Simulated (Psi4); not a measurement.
# SiNH4 (SMILES N[SiH2]) at UPBE/aug-cc-pVDZ

What is the vertical electron affinity of SiNH4 at UPBE/aug-cc-pVDZ? 

Program for the calculation: Psi4 1.11.

4 further runs of the same task are left out: 4 that didn't finish.

## (1) The molecule

The species is SiNH4 (6 atoms), meant as a doublet with charge 0. SMILES: `N[SiH2]`. Geometry: relaxed at PBE0-D4/def2-TZVP. This is one conformer, not always the lowest.

Bond lengths: N1–Si2 1.725 Å, N1–H3 1.008 Å, N1–H4 1.008 Å, Si2–H5 1.493 Å, Si2–H6 1.493 Å. Angles: N1–Si2–H5 107.3°, N1–Si2–H6 107.3°, Si2–N1–H3 119.9°, Si2–N1–H4 119.9°, H5–Si2–H6 110.5°, H3–N1–H4 110.9°.

## (2) Energy and gradient at UPBE/aug-cc-pVDZ

File job.py:

```python
import psi4

psi4.set_memory(1600000000)
psi4.set_num_threads(1)
psi4.set_output_file('output.dat', False)

mol = psi4.geometry("""
0 2
N     -0.062300    -0.863500     0.020900
Si     0.307400     0.815300     0.161600
H      0.565000    -1.475900    -0.476400
H     -0.503600    -1.346500     0.787600
H      0.657400     1.307800    -1.204100
H     -0.921600     1.498900     0.664300
units angstrom
symmetry c1
no_reorient
no_com
""")

psi4.set_options({
    'basis': 'aug-cc-pVDZ',
    'reference': 'uks',
    'puream': True,
    'e_convergence': 1e-09,
    'd_convergence': 1e-08,
    'scf_type': 'pk',
    'dft_radial_points': 99,
    'dft_spherical_points': 590,
    'maxiter': 200,
})

energy_value, wavefunction = psi4.gradient('PBE', molecule=mol, return_wfn=True)
print('gradient / Eh bohr^-1')
print(energy_value.np.round(6))
print(f'energy = {wavefunction.energy():.10f} Eh')
```

Command:

```console
$ python job.py
```

output.dat:

```text
[...]
  Running in c1 symmetry.
[...]
  Nuclear repulsion =   57.591071215368189
[...]
  Multiplicity = 2
[...]
  Nalpha       = 13
  Nbeta        = 12
[...]
    Number of basis functions: 86
[...]
   @UKS iter   1:  -345.98154433162222   -1.47866e-02   1.10287e-02 ADIIS/DIIS
[...]
   @UKS iter  13:  -346.39818997211194   -6.82121e-13   2.63021e-09 DIIS
[...]
   @S^2 Observed:                7.519895456E-01
[...]
    Orbital Energies [Eh]
    ---------------------
    Alpha Occupied:
       1A    -65.435102     2A    -14.001745     3A     -5.064406
       4A     -3.477603     5A     -3.475877     6A     -3.474501
       7A     -0.792611     8A     -0.485801     9A     -0.458552
      10A     -0.355377    11A     -0.303212    12A     -0.273787
      13A     -0.154109
    Alpha Virtual:
      14A     -0.037354    15A     -0.002577    16A      0.008135
      17A      0.016491    18A      0.018048    19A      0.024013
      20A      0.042877    21A      0.060703    22A      0.073391
      23A      0.086183    24A      0.086626    25A      0.098559
[...]
  @UKS Final Energy:  -346.39818997211194
   => Energetics <=
    Nuclear Repulsion Energy =             57.5910712153681885
    One-Electron Energy =                -592.0552033939819694
    Two-Electron Energy =                 217.1276893896074398
    DFT Exchange-Correlation Energy =     -29.0617471831055596
    Empirical Dispersion Energy =           0.0000000000000000
    VV10 Nonlocal Energy =                  0.0000000000000000
    Total Energy =                       -346.3981899721119362
[...]
 Multipole Moments:
 ------------------------------------------------------------------------------------
     Multipole            Electronic (a.u.)      Nuclear  (a.u.)        Total (a.u.)
 ------------------------------------------------------------------------------------
 L = 1.  Multiply by 2.5417464519 to convert [e a0] to [Debye]
 Dipole X            :         -6.8882076            6.9252793            0.0370717
 Dipole Y            :        -10.7441977           10.1175937           -0.6266040
 Dipole Z            :         -4.0243623            4.1197919            0.0954296
 Magnitude           :                                                    0.6349124
[...]
  -Total Gradient:
     Atom            X                  Y                   Z
    ------   -----------------  -----------------  -----------------
       1        0.007401213786     0.010107104031     0.005213484501
       2       -0.010388684606    -0.018053217927    -0.006966331125
       3       -0.006631677645     0.007067219042     0.005211199296
       4        0.004674638609     0.005693776403    -0.008163136077
       5       -0.001393361041    -0.001945934104     0.006936882783
       6        0.006338869354    -0.002870472394    -0.002231098496
[...]
```

The script printed:

```text
Memory set to   1.490 GiB by Python driver.
  Threads set to 1 by Python driver.
gradient / Eh bohr^-1
[[ 0.007401  0.010107  0.005213]
 [-0.010389 -0.018053 -0.006966]
 [-0.006632  0.007067  0.005211]
 [ 0.004675  0.005694 -0.008163]
 [-0.001393 -0.001946  0.006937]
 [ 0.006339 -0.00287  -0.002231]]
energy = -346.3981899721 Eh
```

Run time: 78 s. Hardware: 1 thread of Intel Xeon Platinum 8488C (Sapphire Rapids), shared host; peak memory 0.84 GiB.

## (3) The singlet anion: a single-point energy at PBE/aug-cc-pVDZ

File input.in:

```
memory 1600 mb

molecule system {
  -1 1
  N
  Si 1 R2
  H 1 R3 2 A3
  H 1 R4 3 A4 2 D4
  H 2 R5 1 A5 3 D5
  H 2 R6 5 A6 1 D6

  R2 = 1.724774
  R3 = 1.007892
  A3 = 119.88443
  R4 = 1.007901
  A4 = 110.89542
  D4 = -146.56269
  R5 = 1.493383
  A5 = 107.25545
  D5 = 48.88236
  R6 = 1.493472
  A6 = 110.47088
  D6 = -116.58085
  units angstrom
  symmetry c1
}

set puream true
set e_convergence 1e-09
set d_convergence 1e-08
set scf_type pk
set dft_radial_points 99
set dft_spherical_points 590

energy_value, wavefunction = energy('pbe/aug-cc-pVDZ', return_wfn=True)
print_variables()
```

Command:

```console
$ psi4 input.in input.out -n 1
```

input.out:

```text
[...]
  Running in c1 symmetry.
[...]
  Nuclear repulsion =   57.591059369593879
[...]
  Multiplicity = 1
[...]
  Nalpha       = 13
  Nbeta        = 13
[...]
    Number of basis functions: 86
[...]
   @RKS iter   1:  -345.82985057836180    1.36907e-01   1.20378e-02 ADIIS/DIIS
[...]
   @RKS iter  13:  -346.40656959962519   -1.79625e-11   8.46655e-09 DIIS
[...]
    Orbital Energies [Eh]
    ---------------------
    Doubly Occupied:
       1A    -65.215474     2A    -13.799382     3A     -4.844606
       4A     -3.257535     5A     -3.256058     6A     -3.253748
       7A     -0.595197     8A     -0.281507     9A     -0.268990
      10A     -0.154542    11A     -0.103823    12A     -0.068143
      13A      0.070685
[...]
  @RKS Final Energy:  -346.40656959962519
   => Energetics <=
    Nuclear Repulsion Energy =             57.5910593695938786
    One-Electron Energy =                -597.1784080984472212
    Two-Electron Energy =                 222.4084402322563960
    DFT Exchange-Correlation Energy =     -29.2276611030281899
    Empirical Dispersion Energy =           0.0000000000000000
    VV10 Nonlocal Energy =                  0.0000000000000000
    Total Energy =                       -346.4065695996251861
[...]
 Multipole Moments:
 ------------------------------------------------------------------------------------
     Multipole            Electronic (a.u.)      Nuclear  (a.u.)        Total (a.u.)
 ------------------------------------------------------------------------------------
 L = 1.  Multiply by 2.5417464519 to convert [e a0] to [Debye]
 Dipole X            :          0.1567087           -0.7375598           -0.5808510
 Dipole Y            :          0.0517194           -0.2430217           -0.1913023
 Dipole Z            :         -0.3681621           -1.0670146           -1.4351767
 Magnitude           :                                                    1.5600374
[...]
```

It took 46 s on 1 thread of Intel Xeon Platinum 8488C (Sapphire Rapids), shared host; peak memory 0.84 GiB.

## (4) Results

At UPBE/aug-cc-pVDZ:

| quantity | value |
| --- | --- |
| doublet SiNH4: total energy | -346.39819 Eh |
| doublet SiNH4: dipole moment | 1.61 D |
| doublet SiNH4: HOMO energy (highest over α and β) | -4.19 eV |
| doublet SiNH4: LUMO energy (lowest over α and β) | -2.70 eV |
| doublet SiNH4: ⟨S²⟩ | 0.752 |
| doublet SiNH4: largest force on an atom | 1.129 eV/Å |
| singlet anion: total energy | -346.40657 Eh |
| singlet anion: HOMO energy | 1.92 eV |
| singlet anion: LUMO energy | 2.45 eV |
| singlet anion: HOMO–LUMO gap (to an unbound level, set by the basis) | 0.52 eV |
| vertical electron affinity (to the singlet anion) | 0.228 eV |

**Reading.** At fixed nuclei the extra electron is bound by 0.23 eV (5.3 kcal/mol). The largest force (doublet SiNH4) is 1.13 eV/Å: the shape isn't a stationary point for this species at this level. The HOMO (singlet anion) lies at positive energy, 1.92 eV, as semi-local functionals often give for anions; only total energies tell whether the electron is bound.
